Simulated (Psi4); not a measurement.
**HF/def2-TZVPD (density fitting with def2-universal-jkfit, sweep point 3) run of C2H2FN (fluoroacetonitrile)**

What is the vertical singlet–triplet gap of C2H2FN (fluoroacetonitrile) at HF/def2-TZVPD (density fitting with def2-universal-jkfit, sweep point 3)? 

The calculation is run with Psi4 1.11.

6 further runs of the same task are left out: 4 that didn't finish, 2 set aside as unsound or not needed.

**1. Starting point**

The species is C2H2FN (6 atoms), meant as a singlet with charge 0. As SMILES, `N#CCF`. Geometry: relaxed at PBE0-D4/def2-TZVP.

Bond lengths: N1–C2 1.148 Å, C2–C3 1.461 Å, C3–F4 1.369 Å, C3–H5 1.094 Å, C3–H6 1.094 Å. Angles: N1–C2–C3 178.6°, C2–C3–F4 110.8°, C2–C3–H5 109.3°, C2–C3–H6 109.3°, F4–C3–H5 109.1°, F4–C3–H6 109.1°, H5–C3–H6 109.3°.

**2. The energy at HF/def2-TZVPD (density fitting with def2-universal-jkfit, sweep point 3)**

calc.dat

```
memory 1.6 GB

molecule system {
  N     -1.529900    -1.437900     0.378100
  C     -0.705300    -0.665400     0.173900
  C      0.326600     0.340600    -0.065100
  F      1.299700    -0.150000    -0.893200
  H      0.778700     0.627700     0.888400
  H     -0.127700     1.220900    -0.528300
  symmetry c1
}

set globals {
  puream       true
  scf_type     df
  df_basis_scf def2-universal-jkfit
}

energy_value = energy("hf/def2-TZVPD")
```

Launch:

```sh
$ psi4 -n 1 calc.dat calc.out
```

calc.out, cut to the lines that bear on the results:

```text
[...]
  Running in c1 symmetry.
[...]
  Nuclear repulsion =  100.217958129320351
[...]
  Multiplicity = 1
[...]
  Nalpha       = 15
  Nbeta        = 15
[...]
    Number of basis functions: 169
[...]
   @DF-RHF iter   1:  -230.76549836271664   -9.56707e-01   2.56339e-03 DIIS/ADIIS
[...]
   @DF-RHF iter   8:  -230.85826357800133   -1.48927e-07   7.22313e-07 DIIS
[...]
    Orbital Energies [Eh]
    ---------------------
    Doubly Occupied:
       1A    -26.325792     2A    -15.596332     3A    -11.382566
       4A    -11.292103     5A     -1.641565     6A     -1.244941
       7A     -1.046930     8A     -0.788250     9A     -0.757148
      10A     -0.742593    11A     -0.631563    12A     -0.599623
      13A     -0.573897    14A     -0.496969    15A     -0.484905
[...]
  @DF-RHF Final Energy:  -230.85826357800133
   => Energetics <=
    Nuclear Repulsion Energy =            100.2179581293203512
    One-Electron Energy =                -514.9420450748849589
    Two-Electron Energy =                 183.8658233675633085
    Total Energy =                       -230.8582635780013277
[...]
 Multipole Moments:
 ------------------------------------------------------------------------------------
     Multipole            Electronic (a.u.)      Nuclear  (a.u.)        Total (a.u.)
 ------------------------------------------------------------------------------------
 L = 1.  Multiply by 2.5417464519 to convert [e a0] to [Debye]
 Dipole X            :          1.1107519           -0.6015948            0.5091570
 Dipole Y            :         -1.0134451            2.2723839            1.2589388
 Dipole Z            :         -1.1351784            1.3365454            0.2013669
 Magnitude           :                                                    1.3728498
[...]
```

Wall time 3.9 s (1 thread of Intel Xeon Platinum 8488C (Sapphire Rapids), shared host); peak memory 0.27 GiB.

**3. The triplet**

calc.in

```
memory 1600 MB

molecule {
  0 3
  N     -1.529900    -1.437900     0.378100
  C     -0.705300    -0.665400     0.173900
  C      0.326600     0.340600    -0.065100
  F      1.299700    -0.150000    -0.893200
  H      0.778700     0.627700     0.888400
  H     -0.127700     1.220900    -0.528300
  units angstrom
  symmetry c1
}

set {
  basis def2-TZVPD
  reference uhf
  puream true
  scf_type df
  df_basis_scf def2-universal-jkfit
  maxiter 150
}

result, w = energy("scf", return_wfn=True)
```

Launch:

```sh
$ psi4 -n 1 calc.in calc.out
```

calc.out, cut to the lines that bear on the results:

```text
[...]
  Running in c1 symmetry.
[...]
  Nuclear repulsion =  100.217958129320351
[...]
  Multiplicity = 3
[...]
  Nalpha       = 16
  Nbeta        = 14
[...]
    Number of basis functions: 169
[...]
   @DF-UHF iter   1:  -230.40066029462804   -5.91868e-01   2.85776e-03 ADIIS/DIIS
[...]
   @DF-UHF iter  12:  -230.63616730272366   -1.60920e-07   8.21900e-07 DIIS
[...]
   @S^2 Observed:                2.021693326E+00
[...]
    Orbital Energies [Eh]
    ---------------------
    Alpha Occupied:
       1A    -26.294612     2A    -15.617700     3A    -11.369143
       4A    -11.317624     5A     -1.622093     6A     -1.343502
       7A     -1.045132     8A     -0.789778     9A     -0.742527
      10A     -0.741165    11A     -0.650466    12A     -0.629692
      13A     -0.620562    14A     -0.591143    15A     -0.551032
      16A     -0.248222
    Alpha Virtual:
      17A      0.058820    18A      0.096338    19A      0.110391
      20A      0.121138    21A      0.124595    22A      0.162773
      23A      0.170574    24A      0.173263    25A      0.185015
[...]
  @DF-UHF Final Energy:  -230.63616730272366
   => Energetics <=
    Nuclear Repulsion Energy =            100.2179581293203512
    One-Electron Energy =                -514.7478201619455831
    Two-Electron Energy =                 183.8936947299015969
    Total Energy =                       -230.6361673027236634
  UHF NO Occupations:
  HONO-2 :   14  A 1.9953504
  HONO-1 :   15  A 1.0000000
[...]
 Multipole Moments:
 ------------------------------------------------------------------------------------
     Multipole            Electronic (a.u.)      Nuclear  (a.u.)        Total (a.u.)
 ------------------------------------------------------------------------------------
 L = 1.  Multiply by 2.5417464519 to convert [e a0] to [Debye]
 Dipole X            :          0.7318710           -0.6015948            0.1302762
 Dipole Y            :         -1.2982550            2.2723839            0.9741289
 Dipole Z            :         -1.0120183            1.3365454            0.3245270
 Magnitude           :                                                    1.0349960
[...]
```

It took 4.2 s on 1 thread of Intel Xeon Platinum 8488C (Sapphire Rapids), shared host; peak memory 0.27 GiB.

**4. Results**

At HF/def2-TZVPD (density fitting with def2-universal-jkfit, sweep point 3):

| quantity | value |
| --- | --- |
| singlet: total energy | -230.85826 Eh |
| singlet: dipole moment | 3.49 D |
| singlet: HOMO energy | -13.19 eV |
| singlet: LUMO energy | 1.56 eV |
| singlet: HOMO–LUMO gap | 14.75 eV |
| triplet: total energy | -230.63617 Eh |
| triplet: dipole moment | 2.63 D |
| triplet: HOMO energy (highest over α and β) | -6.75 eV |
| triplet: LUMO energy (lowest over α and β) | -1.48 eV |
| triplet: ⟨S²⟩ | 2.022 |
| vertical energy of the triplet above the singlet | 6.044 eV |

**Reading.** At this shape the triplet lies 6.04 eV (583 kJ/mol) above the singlet.
